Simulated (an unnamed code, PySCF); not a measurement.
Gas-phase reaction in SMILES: C[SiH3] [methylsilane] -> [CH3] (CH3) + [SiH3] (SiH3) (the C-Si bond at the site shown breaks; other sites are not compared here)
Structures are relaxed separately at B3LYP-D3(BJ)/def2-TZVP in the unnamed code.

Property: bond dissociation energy (enthalpy at 298 K, with B3LYP-D3(BJ) rigid-rotor harmonic-oscillator terms from PySCF), in kcal/mol. Cores are frozen in the correlated levels unless marked. Open shells are spin-unrestricted. Spin-orbit coupling is left out. Non-relativistic. FCI takes restricted orbitals. Basis-set limits of correlation are two-point, X^-3; Hartree-Fock from the larger set. The bracket is a focal-point correction in the basis named.

From measured enthalpies of formation at 298 K: 89.9 kcal/mol (C[SiH3] -7.0, G2/97 table; [CH3] (CH3) 35.0, ATcT 1.112; [SiH3] (SiH3) 47.9, G2/97 table). It holds spin-orbit effects, which the calculations lack, and core correlation, which the frozen-core levels lack. This is an older compilation, not checked against later work.

```json
[
 {"level": "HF-D3(BJ)/def2-TZVPD", "program": "PySCF + dftd3", "bond dissociation energy (kcal/mol)": "69.0", "error against measurement": "-20.9"},
 {"level": "PBE/def2-TZVPD", "program": "unnamed code", "bond dissociation energy (kcal/mol)": "85.0", "error against measurement": "-4.9"},
 {"level": "revPBE/def2-TZVPD", "program": "unnamed code", "bond dissociation energy (kcal/mol)": "79.9", "error against measurement": "-10.0"},
 {"level": "r2SCAN-D4/def2-TZVPD", "program": "unnamed code + dftd4", "bond dissociation energy (kcal/mol)": "81.5", "error against measurement": "-8.4"},
 {"level": "TPSSh-D3(BJ)/def2-TZVPD", "program": "PySCF + dftd3", "bond dissociation energy (kcal/mol)": "83.5", "error against measurement": "-6.4"},
 {"level": "r2SCANh-D4/def2-TZVPD", "program": "unnamed code + dftd4", "bond dissociation energy (kcal/mol)": "81.5", "error against measurement": "-8.4"},
 {"level": "LC-wPBE-D3(BJ)/def2-TZVPD", "program": "unnamed code + dftd3", "bond dissociation energy (kcal/mol)": "86.0", "error against measurement": "-3.9"},
 {"level": "B2GP-PLYP-D3(BJ)/def2-TZVPD", "program": "unnamed code + dftd3", "bond dissociation energy (kcal/mol)": "86.8", "error against measurement": "-3.1"},
 {"level": "RPA@PBE/cc-pV(T+d)Z", "program": "unnamed code", "bond dissociation energy (kcal/mol)": "83.5", "error against measurement": "-6.4"},
 {"level": "MP2/STO-3G", "program": "unnamed code", "bond dissociation energy (kcal/mol)": "109.0", "error against measurement": "19.1"},
 {"level": "RI-MP2/def2-TZVPP", "program": "unnamed code", "bond dissociation energy (kcal/mol)": "89.2", "error against measurement": "-0.7"},
 {"level": "SCS-MP2/STO-3G", "program": "unnamed code", "bond dissociation energy (kcal/mol)": "109.5", "error against measurement": "19.6"},
 {"level": "SCS-MP2/6-31G*", "program": "unnamed code", "bond dissociation energy (kcal/mol)": "83.8", "error against measurement": "-6.1"},
 {"level": "CCSD/cc-pV(D+d)Z", "program": "unnamed code", "bond dissociation energy (kcal/mol)": "81.0", "error against measurement": "-8.9"},
 {"level": "CCSD/cc-pV(T+d)Z", "program": "unnamed code", "bond dissociation energy (kcal/mol)": "84.4", "error against measurement": "-5.5"},
 {"level": "CCSD(T)/STO-3G", "program": "unnamed code", "bond dissociation energy (kcal/mol)": "108.8", "error against measurement": "18.9"},
 {"level": "CCSD(T)/6-31G*", "program": "unnamed code", "bond dissociation energy (kcal/mol)": "82.2", "error against measurement": "-7.7"},
 {"level": "CCSD(T)/aug-cc-pV(T+d)Z", "program": "unnamed code", "bond dissociation energy (kcal/mol)": "86.9", "error against measurement": "-3.0"},
 {"level": "FCI/STO-3G", "program": "unnamed code", "bond dissociation energy (kcal/mol)": "108.9", "error against measurement": "19.0"},
 {"level": "RI-MP2/CBS(cc-pV(T+d)Z,cc-pV(Q+d)Z)+[CCSD(T)-MP2]/cc-pV(D+d)Z", "program": "unnamed code", "bond dissociation energy (kcal/mol)": "89.2", "error against measurement": "-0.7"},
 {"level": "RI-MP2/CBS(def2-TZVPPD,def2-QZVPPD)+[CCSD(T)-MP2]/def2-TZVPPD", "program": "unnamed code", "bond dissociation energy (kcal/mol)": "88.8", "error against measurement": "-1.1"}
]
```
